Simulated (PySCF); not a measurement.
## Highest orbital energy against ionisation energy along the halogens

Calculated with PySCF 2.14, no spin-orbit coupling. Each cell gives −ε(HOMO) / ΔSCF in eV; NIST values include spin-orbit coupling, (s) semi-empirical, (t) theoretical.

```tsv
species	UHF	LDA	PBE	PBE0	r2SCAN	NIST (lowest levels)
F (aug-cc-pVQZ with one added diffuse shell each of s, p, d, f, g type, non-relativistic)	18.502 / 15.652	10.369 / 17.959	10.310 / 17.657	12.571 / 17.446	10.791 / 17.537	17.423
Cl (aug-cc-pV(Q+d)Z with one added diffuse shell each of s, p, d, f, g type, non-relativistic)	13.087 / 11.766	8.210 / 13.203	8.136 / 12.973	9.606 / 12.956	8.456 / 12.994	12.968
Br (aug-cc-pVQZ-PP with one added diffuse shell each of s, p, d, f, g type with ECP10MDF, ECP)	11.775 / 10.708	7.531 / 12.026	7.411 / 11.748	8.728 / 11.763	7.740 / 11.830	11.814
I (aug-cc-pVQZ-PP with one added diffuse shell each of s, p, d, f, g type with ECP28MDF, ECP)	10.409 / 9.537	6.864 / 10.789	6.719 / 10.501	7.866 / 10.524	6.994 / 10.530	10.451
At (aug-cc-pVQZ-PP with one added diffuse shell each of s, p, d, f, g type with ECP60MDF, ECP)	9.775 / 8.973	6.526 / 10.260	6.351 / 9.949	7.424 / 9.960	6.600 / 9.925	9.318
```

Question: How far is −ε(HOMO) from ΔSCF on average for each method, and why?

Answer: UHF 1.38 eV; LDA -4.95 eV; PBE -4.78 eV; PBE0 -3.29 eV; r2SCAN -4.45 eV. Hartree-Fock orbital energies lack relaxation and so exceed the ΔSCF value; semilocal functionals have convex E(N) from self-interaction, so their HOMO lies far too high; exact exchange moves hybrids part of the way back.

Run times: 5 of the runs behind this (PySCF) took 1.2 to 4.1 s of wall time each (median 2.9 s), on one thread of Arm Neoverse V2. The hosts were shared with other jobs. Work shared with other runs, such as the integrals, isn't counted.
